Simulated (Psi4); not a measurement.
# BH5O (B(H2O)H3) at CISD/pcSseg-1

Aim: the energy change on altering one bond length of BH5O (B(H2O)H3) at CISD/pcSseg-1, from 2 runs. 

The calculation is run with Psi4 1.11.

1 further run of the same task is left out (set aside as unsound or not needed).

### Step 1. The molecule

The species is BH5O (7 atoms), meant as a singlet with charge 0. As SMILES, `[H]B([H])([H])<-O`. Geometry: relaxed at GFN2-xTB.

Bond lengths: B1–O2 1.700 Å, O2–H3 0.963 Å, O2–H4 0.962 Å, B1–H5 1.182 Å, B1–H6 1.191 Å, B1–H7 1.182 Å. Angles: B1–O2–H3 102.2°, B1–O2–H4 102.2°, O2–B1–H5 103.7°, O2–B1–H6 104.3°, O2–B1–H7 103.7°, H3–O2–H4 109.6°, H5–B1–H6 114.2°, H5–B1–H7 114.8°, H6–B1–H7 114.2°.

### Step 2. A single-point energy at CISD/pcSseg-1

Contents of job.in:

```
memory 1.6 GB

molecule {
  0 1
  B
  O 1 r2
  H 2 r3 1 a3
  H 2 r4 3 a4 1 d4
  H 1 r5 2 a5 4 d5
  H 1 r6 5 a6 2 d6
  H 1 r7 5 a7 6 d7

  r2 = 1.7003
  r3 = 0.962776
  a3 = 102.19607
  r4 = 0.962493
  a4 = 109.56008
  d4 = 107.86434
  r5 = 1.182201
  a5 = 103.69962
  d5 = 64.22196
  r6 = 1.191251
  a6 = 114.22122
  d6 = 112.80721
  r7 = 1.182121
  a7 = 114.84478
  d7 = 134.7818
  units angstrom
  symmetry c1
  no_reorient
  no_com
}

set {
  basis pcSseg-1
  scf_type pk
}

e, wfn = energy("cisd", return_wfn=True)
```

On the command line:

```sh
$ psi4 -n 1 job.in job.out
```

job.out, shortened:

```text
[...]
  Running in c1 symmetry.
[...]
  Nuclear repulsion =   38.322879347361798
[...]
  Multiplicity = 1
[...]
  Nalpha       = 9
  Nbeta        = 9
[...]
    Number of basis functions: 59
[...]
   @RHF iter   1:  -102.33482858705072   -6.53545e-01   6.03416e-03 DIIS/ADIIS
[...]
   @RHF iter  11:  -102.40544326116412   -1.49214e-12   2.80032e-09 DIIS
[...]
    Orbital Energies [Eh]
    ---------------------
    Doubly Occupied:
       1A    -20.659939     2A     -7.548130     3A     -1.462062
       4A     -0.825807     5A     -0.752868     6A     -0.667275
       7A     -0.569323     8A     -0.442076     9A     -0.435827
[...]
  @RHF Final Energy:  -102.40544326116412
   => Energetics <=
    Nuclear Repulsion Energy =             38.3228793473617984
    One-Electron Energy =                -214.7300310990569869
    Two-Electron Energy =                  74.0017084905310583
    Total Energy =                       -102.4054432611641232
[...]
 Multipole Moments:
 ------------------------------------------------------------------------------------
     Multipole            Electronic (a.u.)      Nuclear  (a.u.)        Total (a.u.)
 ------------------------------------------------------------------------------------
 L = 1.  Multiply by 2.5417464519 to convert [e a0] to [Debye]
 Dipole X            :          0.1007833           -0.7155452           -0.6147619
 Dipole Y            :          0.0650178           -0.4698746           -0.4048569
 Dipole Z            :          2.2805558           -0.7422208            1.5383350
 Magnitude           :                                                    1.7053785
[...]
      * SCS-MP2 total energy:                 -102.742903675121
[...]
      * MP2 total energy:                     -102.740004436358
[...]
      * CISD total energy:                    -102.737387539583
[...]
```

It took 5.1 s on 1 thread of Intel Xeon Platinum 8259CL at 2.50GHz (Skylake/Cascade Lake), shared host; peak memory 0.28 GiB.

### Step 3. The distorted shape, same level

Contents of bh5o.inp:

```
memory 1.6 GB

molecule m {
  0 1
  B
  O 1 1.5303
  H 2 0.962776 1 102.19606
  H 2 0.962493 3 109.56008 1 107.86432
  H 1 1.182201 2 103.6996 4 64.22197
  H 1 1.191251 5 114.22122 2 112.80723
  H 1 1.182121 5 114.84478 6 134.7818
  symmetry c1
  no_reorient
  no_com
}

set reference rhf
set scf_type pk

energy_value, wavefunction = energy("cisd/pcSseg-1", return_wfn=True)
```

On the command line:

```sh
$ psi4 bh5o.inp bh5o.out -n 1
```

bh5o.out, shortened:

```text
[...]
  Running in c1 symmetry.
[...]
  Nuclear repulsion =   40.343507382938078
[...]
  Multiplicity = 1
[...]
  Nalpha       = 9
  Nbeta        = 9
[...]
    Number of basis functions: 59
[...]
   @RHF iter   1:  -102.31929292806257   -4.30893e-01   6.33996e-03 ADIIS/DIIS
[...]
   @RHF iter  11:  -102.39667035788582   -1.87583e-12   2.64227e-09 DIIS
[...]
    Orbital Energies [Eh]
    ---------------------
    Doubly Occupied:
       1A    -20.675202     2A     -7.534327     3A     -1.493107
       4A     -0.848767     5A     -0.791128     6A     -0.691122
       7A     -0.567407     8A     -0.434010     9A     -0.424704
[...]
  @RHF Final Energy:  -102.39667035788582
   => Energetics <=
    Nuclear Repulsion Energy =             40.3435073829380784
    One-Electron Energy =                -218.5608087878216566
    Two-Electron Energy =                  75.8206310469977609
    Total Energy =                       -102.3966703578858244
[...]
 Multipole Moments:
 ------------------------------------------------------------------------------------
     Multipole            Electronic (a.u.)      Nuclear  (a.u.)        Total (a.u.)
 ------------------------------------------------------------------------------------
 L = 1.  Multiply by 2.5417464519 to convert [e a0] to [Debye]
 Dipole X            :          0.1072134           -0.7155451           -0.6083316
 Dipole Y            :          0.0688926           -0.4698745           -0.4009819
 Dipole Z            :          2.4130789           -0.7045579            1.7085210
 Magnitude           :                                                    1.8573901
[...]
      * SCS-MP2 total energy:                 -102.735128666892
[...]
      * MP2 total energy:                     -102.732853878697
[...]
      * CISD total energy:                    -102.730215638592
[...]
```

Run time: 6 s. Hardware: 1 thread of Intel Xeon Platinum 8259CL at 2.50GHz (Skylake/Cascade Lake), shared host; peak memory 0.28 GiB.

### Step 4. Outcome

At CISD/pcSseg-1:

| quantity | value |
| --- | --- |
| first shape: total energy | -102.73739 Eh |
| first shape: HOMO energy (Hartree–Fock orbitals) | -11.86 eV |
| first shape: LUMO energy (Hartree–Fock orbitals) | 2.97 eV |
| first shape: HOMO–LUMO gap (Hartree–Fock orbitals) | 14.83 eV |
| first shape: correlation energy | -331.9 mEh |
| distorted shape: total energy | -102.73022 Eh |
| distorted shape: HOMO energy (Hartree–Fock orbitals) | -11.56 eV |
| distorted shape: LUMO energy (Hartree–Fock orbitals) | 2.84 eV |
| distorted shape: HOMO–LUMO gap (Hartree–Fock orbitals) | 14.40 eV |
| distorted shape: correlation energy | -333.5 mEh |
| energy change with the B1–O2 bond shortened from 1.700 to 1.530 Å | 0.195 eV |

What this shows: With the B1–O2 bond shortened from 1.700 to 1.530 Å the energy rises by 0.20 eV (4.5 kcal/mol). The first shape isn't relaxed at this level, so the change isn't measured from a minimum.
